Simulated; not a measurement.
Work function of relaxed, unreconstructed slabs of hcp Re (eV), each level at its own lattice constant:

```json
[
 {"face": "(0001)", "atoms in the slab": "6", "LDA": "5.21", "PBE": "4.91", "PBEsol": "?", "r²SCAN": "4.96"},
 {"face": "(10-10)", "atoms in the slab": "10 (PBE), 12 (other levels)", "LDA": "4.99", "PBE": "4.69", "PBEsol": "4.80", "r²SCAN": "4.71"},
 {"face": "(11-20)", "atoms in the slab": "20", "LDA": "4.78", "PBE": "4.50", "PBEsol": "4.59", "r²SCAN": "4.54"}
]
```

**Question.** Estimate the withheld value from the difference of PBEsol and PBE on the other faces.

**Answer.** Differences: (10-10) 0.11, (11-20) 0.09; mean 0.10. For the (0001) face: 4.91 + (0.10) = 5.01 eV. The run gives 5.02 eV.

The lowest value belongs to the (11-20) face at every level.

Levels without +SOC have no spin–orbit coupling.

The program's density-functional and Hartree–Fock values are scalar-relativistic unless marked +SOC, with PAW data made under PBE.

The program is a first-principles code.
